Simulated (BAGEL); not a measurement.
# A workflow on C2H8N2 (1,1-dimethylhydrazine)

Aim: a single-point energy (HF/6-31G*), then the energy (NEVPT2(2,2)/6-31G*), then a single-point energy (CASPT2(2,2)/6-31G*) of C2H8N2 (1,1-dimethylhydrazine). 

Program for the calculation: BAGEL 1.2.2.

2 further runs of the same task are left out: 2 set aside as unsound or not needed.

**1. The structure to begin with**

The species is C2H8N2 (12 atoms), meant as a singlet with charge 0. As SMILES, `CN(C)N`. One bond was lengthened or shortened from a relaxed shape.

Bond lengths: C1–N2 1.661 Å, N2–C3 1.445 Å, N2–N4 1.451 Å, C1–H5 1.093 Å, C1–H6 1.103 Å, C1–H7 1.091 Å, C3–H8 1.091 Å, C3–H9 1.093 Å, C3–H10 1.102 Å, N4–H11 1.018 Å, N4–H12 1.018 Å. Some angles: C1–N2–C3 110.4°, C1–N2–N4 106.9°, C3–N2–N4 106.9°, N2–C1–H5 109.8°, N2–C1–H6 112.4°, N2–C1–H7 109.0°, N2–C3–H8 108.9°, N2–C3–H9 109.8°, N2–C3–H10 112.4°, N2–N4–H11 105.1°.

**2. A single-point energy at HF/6-31G(d) (density fitting with svp-jkfit, spherical functions) (run 1)**

Input file calc.json:

```json
{ "bagel" : [

{
  "title" : "molecule",
  "basis" : "6-31gs.json",
  "df_basis" : "svp-jkfit",
  "geometry" : [
    { "atom" : "C", "xyz" : [    -1.26673066,     2.27326872,    -1.17923634 ] },
    { "atom" : "N", "xyz" : [     0.48072743,    -0.28931707,    -0.69284919 ] },
    { "atom" : "C", "xyz" : [     1.78843680,    -0.10986868,     1.69710634 ] },
    { "atom" : "N", "xyz" : [    -1.24999714,    -2.40775675,    -0.49644995 ] },
    { "atom" : "H", "xyz" : [    -2.22854457,     2.12995189,    -3.00240632 ] },
    { "atom" : "H", "xyz" : [    -2.70447209,     2.54601289,     0.30372623 ] },
    { "atom" : "H", "xyz" : [    -0.03213479,     3.92354765,    -1.24290122 ] },
    { "atom" : "H", "xyz" : [     3.04351731,     1.52555700,     1.65243322 ] },
    { "atom" : "H", "xyz" : [     2.95014594,    -1.79365245,     1.98802968 ] },
    { "atom" : "H", "xyz" : [     0.47810071,     0.07163952,     3.30660498 ] },
    { "atom" : "H", "xyz" : [    -2.04400337,    -2.57080232,    -2.24015694 ] },
    { "atom" : "H", "xyz" : [    -0.12683842,    -3.96145177,    -0.34767181 ] }
  ]
},

{
  "title" : "hf",
  "charge" : 0
},

{
  "title" : "print",
  "file" : "orbitals.molden",
  "orbitals" : true
}

]}
```

The basis set 6-31G* is read from a file made from the Basis Set Exchange's data (not shown).

Started as:

```bash
$ BAGEL_NUM_THREADS=1 BAGEL calc.json > calc.out
```

What it wrote:

```text
* using 1 threads per process

  ===============================================================
  ===============================================================

  *** Geometry ***

  { "atom" : "C", "xyz" : [     -1.266731,      2.273269,     -1.179236 ] },
  { "atom" : "N", "xyz" : [      0.480727,     -0.289317,     -0.692849 ] },
  { "atom" : "C", "xyz" : [      1.788437,     -0.109869,      1.697106 ] },
  { "atom" : "N", "xyz" : [     -1.249997,     -2.407757,     -0.496450 ] },
  { "atom" : "H", "xyz" : [     -2.228545,      2.129952,     -3.002406 ] },
  { "atom" : "H", "xyz" : [     -2.704472,      2.546013,      0.303726 ] },
  { "atom" : "H", "xyz" : [     -0.032135,      3.923548,     -1.242901 ] },
  { "atom" : "H", "xyz" : [      3.043517,      1.525557,      1.652433 ] },
  { "atom" : "H", "xyz" : [      2.950146,     -1.793652,      1.988030 ] },
  { "atom" : "H", "xyz" : [      0.478101,      0.071640,      3.306605 ] },
  { "atom" : "H", "xyz" : [     -2.044003,     -2.570802,     -2.240157 ] },
  { "atom" : "H", "xyz" : [     -0.126838,     -3.961452,     -0.347672 ] },

  Number of auxiliary basis functions:      448

  Since a DF basis is specified, we compute 2- and 3-index integrals:
    o Being stored without compression. Storage requirement is 0.019 GB

  Number of basis functions:       72
  Number of electrons      :       34

    * METHOD: MOLECULE                             0.18

  *** RHF ***

  === Nuclear Repulsion ===
   135.0297045192

      * DIIS with orbital gradients will be used.

  === RHF iteration (6-31gs.json) ===
      0       -189.04799784          0.01900956           0.04
      1       -189.17413545          0.00839887           0.04
      2       -189.20140114          0.00219773           0.04
      3       -189.20351006          0.00041995           0.04
      4       -189.20362519          0.00015587           0.04
      5       -189.20364847          0.00005343           0.04
      6       -189.20365213          0.00002584           0.04
      7       -189.20365291          0.00000584           0.04
      8       -189.20365295          0.00000177           0.04
      9       -189.20365296          0.00000063           0.04
     10       -189.20365296          0.00000023           0.04
     11       -189.20365296          0.00000007           0.04
     12       -189.20365296          0.00000003           0.04
     13       -189.20365296          0.00000001           0.04
     14       -189.20365296          0.00000000           0.04
    * SCF iteration converged.

    * Permanent dipole moment:
           (   -0.033288,    -0.093609,     0.161361) a.u.

    * METHOD: HF                                   0.66

    * METHOD: PRINT                                0.01

  ===============================================================
```

Wall time 0.97 s (1 thread of Arm Neoverse V2, shared host); peak memory 0.15 GiB.

**3. The energy at NEVPT2(2,2)/6-31G(d) (density fitting with svp-jkfit, spherical functions) (run 2)**

Edit calc.json of step 2 so:

```diff
@@ -23,4 +23,14 @@
 {
-  "title" : "hf",
-  "charge" : 0
+  "title" : "hf"
+},
+
+{
+  "title" : "nevpt2",
+  "nstate" : 1,
+  "nact" : 2,
+  "nclosed" : 16,
+  "active" : [16, 19],
+  "maxiter" : 200,
+  "natocc" : "true",
+  "ncore" : 4
 },
@@ -30,3 +40,3 @@
   "file" : "orbitals.molden",
-  "orbitals" : true
+  "orbitals" : "true"
 }
```

The basis set 6-31G* is read from a file made from the Basis Set Exchange's data (not shown).

Started as:

```bash
$ BAGEL_NUM_THREADS=1 BAGEL calc.json > calc.out
```

What it wrote:

```text
* using 1 threads per process

  ===============================================================
  ===============================================================

  *** Geometry ***

  { "atom" : "C", "xyz" : [     -1.266731,      2.273269,     -1.179236 ] },
  { "atom" : "N", "xyz" : [      0.480727,     -0.289317,     -0.692849 ] },
  { "atom" : "C", "xyz" : [      1.788437,     -0.109869,      1.697106 ] },
[... 8 lines of this table left out ...]
  { "atom" : "H", "xyz" : [     -0.126838,     -3.961452,     -0.347672 ] },

  Number of auxiliary basis functions:      448

  Since a DF basis is specified, we compute 2- and 3-index integrals:
    o Being stored without compression. Storage requirement is 0.019 GB

[... 18 lines left out ...]
    * SCF iteration converged.
[... 1 line left out ...]
    * Permanent dipole moment:
[... 28 lines left out ...]
    * Second-order optimization converged. *

     guess   0:   closed 1.                   open ..

  === FCI iteration ===

      0  0      -189.20310960     9.31e-02      0.00
      1  0      -189.22958667     1.91e-03      0.00
      2  0 *    -189.22960427     9.24e-16      0.00

     * ci vector, state   0, <S^2> = 0.0000
       2.     0.9900250302
       .2    -0.1408915880

  === DF-NEVPT2 calculation ===

    * 3-index integral transformation done
    * assembly done

      NEVPT2 correlation energy:   -0.5618461067      0.13

          (+0)     -0.4593610293
          (+0)'    -0.0381405199
          (+1)     -0.0112279502
          (+1)'    -0.0000000000
          (+2)     -0.0006969954
          (-1)     -0.0472047287
          (-1)'     0.0000000000
          (-2)     -0.0052148832

      NEVPT2 total energy:       -189.7914503803

    * METHOD: NEVPT2                               3.14

    * METHOD: PRINT                                0.01

  ===============================================================
```

It took 4.2 s on 1 thread of Arm Neoverse V2, shared host; peak memory 0.15 GiB.

**4. A single-point energy at CASPT2(2,2)/6-31G(d) (density fitting with svp-jkfit, spherical functions) (run 3)**

Input file caspt2.json:

```json
{ "bagel" : [

{
  "title" : "molecule",
  "basis" : "6-31gs.json",
  "df_basis" : "svp-jkfit",
  "angstrom" : false,
  "geometry" : [
    { "atom" : "C", "xyz" : [ -1.26673066,  2.27326872, -1.17923634 ] },
    { "atom" : "N", "xyz" : [  0.48072743, -0.28931707, -0.69284919 ] },
    { "atom" : "C", "xyz" : [  1.78843680, -0.10986868,  1.69710634 ] },
    { "atom" : "N", "xyz" : [ -1.24999714, -2.40775675, -0.49644995 ] },
    { "atom" : "H", "xyz" : [ -2.22854457,  2.12995189, -3.00240632 ] },
    { "atom" : "H", "xyz" : [ -2.70447209,  2.54601289,  0.30372623 ] },
    { "atom" : "H", "xyz" : [ -0.03213479,  3.92354765, -1.24290122 ] },
    { "atom" : "H", "xyz" : [  3.04351731,  1.52555700,  1.65243322 ] },
    { "atom" : "H", "xyz" : [  2.95014594, -1.79365245,  1.98802968 ] },
    { "atom" : "H", "xyz" : [  0.47810071,  0.07163952,  3.30660498 ] },
    { "atom" : "H", "xyz" : [ -2.04400337, -2.57080232, -2.24015694 ] },
    { "atom" : "H", "xyz" : [ -0.12683842, -3.96145177, -0.34767181 ] }
  ]
},
{
  "title" : "hf"
},
{
  "title" : "casscf",
  "nstate" : 1,
  "nact" : 2,
  "nclosed" : 16,
  "active" : [16, 19],
  "maxiter" : 200,
  "natocc" : true
},
{
  "title" : "print",
  "file" : "orbitals.molden",
  "orbitals" : true
},
{
  "title" : "smith",
  "method" : "caspt2",
  "ms" : true,
  "xms" : true,
  "sssr" : true,
  "shift" : 0.2,
  "shift_imag" : true,
  "ncore" : 4
}

]}
```

The basis set 6-31G* is read from a file made from the Basis Set Exchange's data (not shown).

Started as:

```bash
$ BAGEL_NUM_THREADS=1 BAGEL caspt2.json > caspt2.out
```

What it wrote:

```text
* using 1 threads per process

  ===============================================================
  ===============================================================

  *** Geometry ***

  { "atom" : "C", "xyz" : [     -1.266731,      2.273269,     -1.179236 ] },
  { "atom" : "N", "xyz" : [      0.480727,     -0.289317,     -0.692849 ] },
  { "atom" : "C", "xyz" : [      1.788437,     -0.109869,      1.697106 ] },
[... 8 lines of this table left out ...]
  { "atom" : "H", "xyz" : [     -0.126838,     -3.961452,     -0.347672 ] },

  Number of auxiliary basis functions:      448

  Since a DF basis is specified, we compute 2- and 3-index integrals:
    o Being stored without compression. Storage requirement is 0.019 GB

[... 18 lines left out ...]
    * SCF iteration converged.
[... 1 line left out ...]
    * Permanent dipole moment:
[... 27 lines left out ...]
    * Second-order optimization converged. *
[... 9 lines left out ...]
     * ci vector, state   0, <S^2> = 0.0000
[... 16 lines left out ...]
    * Zeroth order energy : state  0       -1.0852473647
[... 4 lines left out ...]
       #      aibj      arbs      arbi      airj      risj      airs      arst      rist         Etot      error   time
[... 2 lines left out ...]
       0  -0.45895  -0.00613  -0.04833  -0.01198  -0.00098  -0.03369  -0.00000  -0.00000   -0.5600681  0.0022926   0.06
       1  -0.45931  -0.00621  -0.04867  -0.01219  -0.00105  -0.03451  -0.00000  -0.00000   -0.5619478  0.0003698   0.06
       2  -0.45935  -0.00621  -0.04865  -0.01220  -0.00105  -0.03454  -0.00000  -0.00000   -0.5620167  0.0000736   0.06
       3  -0.45935  -0.00621  -0.04865  -0.01220  -0.00106  -0.03455  -0.00000  -0.00000   -0.5620186  0.0000163   0.06
       4  -0.45935  -0.00621  -0.04865  -0.01220  -0.00106  -0.03455  -0.00000  -0.00000   -0.5620187  0.0000041   0.06
       5  -0.45935  -0.00621  -0.04865  -0.01220  -0.00106  -0.03455  -0.00000  -0.00000   -0.5620187  0.0000009   0.06

      ------------------------------------------------------------------------------------------------------------------

    * CASPT2 energy : state  0     -189.7941739425
        w/o shift correction       -189.7916230197
        reference weight              0.8475483688

    * METHOD: SMITH                                0.52

  ===============================================================
```

Wall time 4.5 s (1 thread of Arm Neoverse V2, shared host); peak memory 0.17 GiB.

**5. Outcome**

| quantity | value |
| --- | --- |
| run 1, HF/6-31G*: total energy | -189.20365 Eh |
| run 1, HF/6-31G*: dipole moment | 0.48 D |
| run 1, HF/6-31G*: HOMO energy | -8.89 eV |
| run 1, HF/6-31G*: LUMO energy | 5.98 eV |
| run 1, HF/6-31G*: HOMO–LUMO gap | 14.87 eV |
| run 2, NEVPT2(2,2)/6-31G*: total energy | -189.79145 Eh |
| run 3, CASPT2(2,2)/6-31G*: total energy | -189.79417 Eh |
